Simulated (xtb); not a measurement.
**GFN1-xTB run of C3H5O2 (SMILES C[CH]OC=O)**

What is the vertical doublet–quartet gap of C3H5O2 at GFN1-xTB? 

The calculation is run with xtb 6.7.1.

1 further run of the same task is left out (it didn't finish).

## 1. The molecule

The species is C3H5O2 (10 atoms), meant as a doublet with charge 0. As SMILES, `C[CH]OC=O`. The shape is that of a GFN2-xTB optimisation. This is one conformer, not always the lowest.

Bond lengths: C1–C2 1.473 Å, C2–O3 1.345 Å, O3–C4 1.338 Å, C4–O5 1.205 Å, C1–H6 1.093 Å, C1–H7 1.087 Å, C1–H8 1.093 Å, C2–H9 1.078 Å, C4–H10 1.098 Å. Some angles: C1–C2–O3 118.3°, C2–O3–C4 120.5°, O3–C4–O5 125.8°, C1–C2–H9 123.6°, O3–C2–H9 118.1°, C2–C1–H6 110.9°, C2–C1–H7 109.8°, C2–C1–H8 110.9°, O3–C4–H10 108.8°, O5–C4–H10 125.4°.

## 2. Energy and gradient at GFN1-xTB

Input file .CHRG:

```
0
```

Input file .UHF:

```
1
```

Input file start.xyz:

```xyz
10

C     -1.19949    -1.04507     0.40469
C     -0.16381     0.00227     0.39029
O      0.52879     0.19911    -0.74523
C      1.47377     1.14426    -0.80833
O      1.79163     1.88473     0.08698
H     -2.18365    -0.61864     0.61604
H     -1.22909    -1.54774    -0.55809
H     -0.99870    -1.78013     1.18796
H      0.06578     0.62537     1.23948
H      1.91477     1.13584    -1.81378
```

The run is started by

```sh
$ xtb start.xyz --grad --json --gfn 1 --parallel 1 > xtb.out 2> xtb.err
```

Output:

```text
* xtb version 6.7.1
[...]
          :  # basis functions                  30          :
[...]
          :  # electrons                        29          :
[...]
          :  Hamiltonian                  GFN1-xTB          :
[...]
          :  net charge                          0          :
          :  unpaired electrons                  1          :
[...]
   *** convergence criteria satisfied after 10 iterations ***
[...]
         ::                     SUMMARY                     ::
         :::::::::::::::::::::::::::::::::::::::::::::::::::::
         :: total energy             -18.368035410428 Eh    ::
         :: gradient norm              0.010411966739 Eh/a0 ::
         :: HOMO-LUMO gap              2.697012388020 eV    ::
         ::.................................................::
         :: SCC energy               -18.536002692671 Eh    ::
         :: -> electrostatic           0.077505393295 Eh    ::
         :: repulsion energy           0.170493929695 Eh    ::
         :: dispersion energy         -0.002526647452 Eh    ::
         :: halogen bond corr.         0.000000000000 Eh    ::
         :: add. restraining           0.000000000000 Eh    ::
         :: total charge              -0.000000000000 e     ::
         :::::::::::::::::::::::::::::::::::::::::::::::::::::
[...]
        15        1.0000           -0.3485139              -9.4835 (HOMO)
        16                         -0.2494005              -6.7865 (LUMO)
[...]
     #   Z sym  total        # sym  WBO       # sym  WBO       # sym  WBO
 ---------------------------------------------------------------------------
     1   6 C    3.996 --     2 C    1.070     7 H    0.983     8 H    0.959
                             6 H    0.957
     2   6 C    3.385 --     3 O    1.091     1 C    1.070     9 H    0.968
                             4 C    0.119
     3   8 O    2.326 --     2 C    1.091     4 C    1.065     5 O    0.122
     4   6 C    3.842 --     5 O    1.699     3 O    1.065    10 H    0.936
                             2 C    0.119
     5   8 O    1.959 --     4 C    1.699     3 O    0.122
     6   1 H    1.007 --     1 C    0.957
     7   1 H    1.002 --     1 C    0.983
     8   1 H    1.007 --     1 C    0.959
     9   1 H    1.008 --     2 C    0.968
    10   1 H    1.011 --     4 C    0.936
[...]
          | TOTAL ENERGY              -18.368035410428 Eh   |
          | GRADIENT NORM               0.010411966739 Eh/α |
          | HOMO-LUMO GAP               2.697012388020 eV   |
           -------------------------------------------------
[...]
```

Standard error:

```text
normal termination of xtb
```

It took 0.03 s on 1 thread of Intel Xeon Platinum 8488C (Sapphire Rapids), shared host.

## 3. The quartet: energy and one-electron properties at GFN1-xTB

Input file xtb.inp:

```
$chrg 0
$spin 3
$end
```

Input file struc.tmol:

```
$coord
     -2.266707589227     -1.974896081063      0.764753265375  c
     -0.309556036475      0.004289678303      0.737541209180  c
      0.999268277441      0.376263368674     -1.408280599855  o
      2.785021670690      2.162338015364     -1.527522318319  c
      3.385690016663      3.561623518866      0.164368378320  o
     -4.126500452039     -1.169060169738      1.164146881814  h
     -2.322643482516     -2.924804712128     -1.054637252892  h
     -1.887269480664     -3.363958166230      2.244919047010  h
      0.124306184478      1.181778026557      2.342277736951  h
      3.618390891650      2.146426521395     -3.427547450324  h
$end
```

The run is started by

```sh
$ xtb struc.tmol --vfukui -I xtb.inp -v --gfn 1 | tee out.txt
```

Output:

```text
* xtb version 6.7.1
[...]
          :  # basis functions                  30          :
[...]
          :  # electrons                        29          :
[...]
          :  Hamiltonian                  GFN1-xTB          :
[...]
          :  net charge                          0          :
          :  unpaired electrons                  3          :
[...]
   *** convergence criteria satisfied after 15 iterations ***
[...]
         ::                     SUMMARY                     ::
         :::::::::::::::::::::::::::::::::::::::::::::::::::::
         :: total energy             -18.128641738617 Eh    ::
         :: gradient norm              0.197191043543 Eh/a0 ::
         :: HOMO-LUMO gap              2.320354659802 eV    ::
         ::.................................................::
         :: HOMO orbital eigv.        -6.237967534252 eV    ::
         :: LUMO orbital eigv.        -3.917612874450 eV    ::
         ::.................................................::
         :: SCC energy               -18.296609020856 Eh    ::
         :: -> electrostatic           0.058607465363 Eh    ::
         :: repulsion energy           0.170493929691 Eh    ::
         :: dispersion energy         -0.002526647452 Eh    ::
         :: halogen bond corr.         0.000000000000 Eh    ::
         :: add. restraining           0.000000000000 Eh    ::
         :: total charge              -0.000000000000 e     ::
         ::.................................................::
[...]
        16        1.0000           -0.2292411              -6.2380 (HOMO)
        17                         -0.1439696              -3.9176 (LUMO)
[...]
     #   Z sym  total        # sym  WBO       # sym  WBO       # sym  WBO
 ---------------------------------------------------------------------------
     1   6 c    3.993 --     2 c    1.051     7 h    0.967     8 h    0.952
                             6 h    0.952
     2   6 c    3.195 --     3 o    1.057     1 c    1.051     9 h    0.959
     3   8 o    2.158 --     2 c    1.057     4 c    0.952
     4   6 c    3.233 --     5 o    1.528     3 o    0.952    10 h    0.717
     5   8 o    1.857 --     4 c    1.528    10 h    0.151
     6   1 h    1.010 --     1 c    0.952
     7   1 h    1.001 --     1 c    0.967
     8   1 h    1.010 --     1 c    0.952
     9   1 h    0.998 --     2 c    0.959
    10   1 h    0.933 --     4 c    0.717     5 o    0.151
 ---------------------------------------------------------------------------
[...]
          | TOTAL ENERGY              -18.128641738617 Eh   |
          | GRADIENT NORM               0.197191043543 Eh/α |
          | HOMO-LUMO GAP               2.320354659802 eV   |
           -------------------------------------------------
[...]
```

Standard error:

```text
normal termination of xtb
```

Run time: 0.043 s. Hardware: 1 thread of Intel Xeon Platinum 8488C (Sapphire Rapids), shared host.

Atomic charges (e):

```csv
atom,Mulliken
C1,-0.077
C2,+0.156
O3,-0.387
C4,+0.362
O5,-0.400
H6,+0.046
H7,+0.058
H8,+0.046
H9,+0.041
H10,+0.155
```

## 4. Summary of results

Level: GFN1-xTB.

| quantity | value |
| --- | --- |
| doublet: total energy | -18.36804 Eh |
| doublet: dipole moment | 3.55 D |
| doublet: HOMO energy (partly filled) | -9.48 eV |
| doublet: LUMO energy | -6.79 eV |
| doublet: dispersion energy | -6.63 kJ/mol |
| doublet: largest force on an atom | 0.285 eV/Å |
| quartet: total energy | -18.12864 Eh |
| quartet: dipole moment | 2.51 D |
| quartet: HOMO energy (partly filled) | -6.24 eV |
| quartet: LUMO energy | -3.92 eV |
| quartet: dispersion energy | -6.63 kJ/mol |
| vertical energy of the quartet above the doublet | 6.514 eV |

**Reading.** The method runs without spin polarisation, so open shells lack the exchange term that lowers high spin: such gaps come out too high and can have the wrong sign. The largest force (doublet) is 0.29 eV/Å: the shape isn't a stationary point for this species at this level. At this shape the quartet lies 6.51 eV (150 kcal/mol) above the doublet. Mulliken charges (doublet) run from -0.52 on O5 to +0.54 on C4.
